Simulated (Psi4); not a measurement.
# C2F2 (SMILES FC#CF): HF/3-21G

What is the vertical ionisation energy of C2F2 at HF/3-21G? 

Program for the calculation: Psi4 1.11.

### 1 The molecule

C2F2: 4 atoms, total charge 0, spin state singlet. As SMILES, `FC#CF`. The coordinates come from a PBE0-D4/def2-TZVP relaxation.

Bond lengths: F1–C2 1.277 Å, C2–C3 1.184 Å, C3–F4 1.277 Å. Angles: F1–C2–C3 180.0°, C2–C3–F4 180.0°.

### 2 A single-point energy at HF/3-21G

input.inp

```
memory 1.6 GB

molecule m {
  0 1
  F     -0.136400     0.128000     1.852800
  C     -0.033700     0.030200     0.583200
  C      0.061400    -0.060400    -0.593400
  F      0.164100    -0.158200    -1.863000
  units angstrom
  symmetry c1
  no_reorient
  no_com
}

set {
  puream true
  e_convergence 1e-09
  d_convergence 1e-08
  scf_type pk
}

result, w = energy('hf/3-21G', return_wfn=True)
```

The run is started by

```bash
$ psi4 -i input.inp -o input.out -n 1
```

input.out:

```text
[...]
  Running in c1 symmetry.
[...]
  Nuclear repulsion =   95.510996951943412
[...]
  Multiplicity = 1
[...]
  Nalpha       = 15
  Nbeta        = 15
[...]
    Number of basis functions: 36
[...]
   @RHF iter   1:  -272.95504155814803   -5.09593e-01   5.35514e-03 DIIS/ADIIS
[...]
   @RHF iter   9:  -272.97629830501273   -4.54747e-13   2.82182e-09 DIIS
[...]
    Orbital Energies [Eh]
    ---------------------
    Doubly Occupied:
       1A    -26.256321     2A    -26.255617     3A    -11.305641
       4A    -11.303051     5A     -1.695506     6A     -1.694417
       7A     -1.094788     8A     -0.845455     9A     -0.809565
      10A     -0.757863    11A     -0.757863    12A     -0.733497
      13A     -0.733497    14A     -0.424972    15A     -0.424972
[...]
  @RHF Final Energy:  -272.97629830501273
   => Energetics <=
    Nuclear Repulsion Energy =             95.5109969519434117
    One-Electron Energy =                -566.7885417779867794
    Two-Electron Energy =                 198.3012465210306061
    Total Energy =                       -272.9762983050127332
[...]
 Multipole Moments:
 ------------------------------------------------------------------------------------
     Multipole            Electronic (a.u.)      Nuclear  (a.u.)        Total (a.u.)
 ------------------------------------------------------------------------------------
 L = 1.  Multiply by 2.5417464519 to convert [e a0] to [Debye]
 Dipole X            :         -0.7851812            0.7851812           -0.0000000
 Dipole Y            :          0.8560459           -0.8560459           -0.0000000
 Dipole Z            :          0.2891281           -0.2891281           -0.0000000
 Magnitude           :                                                    0.0000000
[...]
```

It took 1.4 s on 1 thread of Intel Xeon Platinum 8488C (Sapphire Rapids), shared host; peak memory 0.18 GiB.

### 3 The doublet cation: energy and gradient at UHF/3-21G

job.dat

```
memory 1.6 GB

molecule {
  1 2
  F     -0.136400     0.128000     1.852800
  C     -0.033700     0.030200     0.583200
  C      0.061400    -0.060400    -0.593400
  F      0.164100    -0.158200    -1.863000
  symmetry c1
}

set {
  reference     uhf
  puream        true
  e_convergence 1e-09
  d_convergence 1e-08
  scf_type      pk
  maxiter       200
}

e, wfn = gradient('hf/3-21G', return_wfn=True)
```

The run is started by

```bash
$ psi4 -i job.dat -o job.out -n 1
```

job.out:

```text
[...]
  Running in c1 symmetry.
[...]
  Nuclear repulsion =   95.510996951943397
[...]
  Multiplicity = 2
[...]
  Nalpha       = 15
  Nbeta        = 14
[...]
    Number of basis functions: 36
[...]
   @UHF iter   1:  -272.51964596246955   -7.41969e-02   8.69435e-03 ADIIS/DIIS
[...]
   @UHF iter  13:  -272.58076572271517   -8.52651e-13   2.85794e-09 DIIS
[...]
   @S^2 Observed:                7.537914014E-01
[...]
    Orbital Energies [Eh]
    ---------------------
    Alpha Occupied:
       1A    -26.599532     2A    -26.598830     3A    -11.713449
       4A    -11.710679     5A     -2.023470     6A     -2.021985
       7A     -1.514093     8A     -1.160264     9A     -1.129275
      10A     -1.099534    11A     -1.081575    12A     -1.058890
      13A     -1.046250    14A     -0.815829    15A     -0.785889
    Alpha Virtual:
      16A     -0.121877    17A     -0.096401    18A     -0.091684
      19A      0.042724    20A      0.469941    21A      0.518282
      22A      0.544886    23A      0.624116    24A      0.698870
      25A      0.722103    26A      0.897940    27A      0.933118
[...]
  @UHF Final Energy:  -272.58076572271517
   => Energetics <=
    Nuclear Repulsion Energy =             95.5109969519433974
    One-Electron Energy =                -556.6064158763804244
    Two-Electron Energy =                 188.5146532017218419
    Total Energy =                       -272.5807657227151708
  UHF NO Occupations:
  HONO-2 :   13  A 1.9994568
  HONO-1 :   14  A 1.9994234
[...]
 Multipole Moments:
 ------------------------------------------------------------------------------------
     Multipole            Electronic (a.u.)      Nuclear  (a.u.)        Total (a.u.)
 ------------------------------------------------------------------------------------
 L = 1.  Multiply by 2.5417464519 to convert [e a0] to [Debye]
 Dipole X            :         -0.0000000            0.0000000           -0.0000000
 Dipole Y            :          0.0000000           -0.0000000            0.0000000
 Dipole Z            :          0.0000000           -0.0000000            0.0000000
 Magnitude           :                                                    0.0000000
[...]
  -Total Gradient:
     Atom            X                  Y                   Z
    ------   -----------------  -----------------  -----------------
       1       -0.000001649816    -0.000000555518     0.032848664585
       2        0.000000867598     0.000000287370    -0.096991545439
       3       -0.000000867598    -0.000000287370     0.096991545439
       4        0.000001649816     0.000000555518    -0.032848664584
[...]
```

It took 1.5 s on 1 thread of Intel Xeon Platinum 8488C (Sapphire Rapids), shared host; peak memory 0.18 GiB.

### 4 What came out

Level: HF/3-21G.

| quantity | value |
| --- | --- |
| singlet C2F2: total energy | -272.97630 Eh |
| singlet C2F2: dipole moment | 0.00 D |
| singlet C2F2: HOMO energy | -11.56 eV |
| singlet C2F2: LUMO energy | 6.78 eV |
| singlet C2F2: HOMO–LUMO gap | 18.34 eV |
| doublet cation: total energy | -272.58077 Eh |
| doublet cation: HOMO energy (highest over α and β) | -20.90 eV |
| doublet cation: LUMO energy (lowest over α and β) | -9.97 eV |
| doublet cation: ⟨S²⟩ | 0.754 |
| doublet cation: largest force on an atom | 4.988 eV/Å |
| vertical ionisation energy (to the doublet cation) | 10.763 eV |

What this shows: The vertical ionisation energy comes to 10.76 eV (248 kcal/mol). −ε(HOMO) before ionisation, 11.56 eV, is 0.80 eV above this ionisation energy.
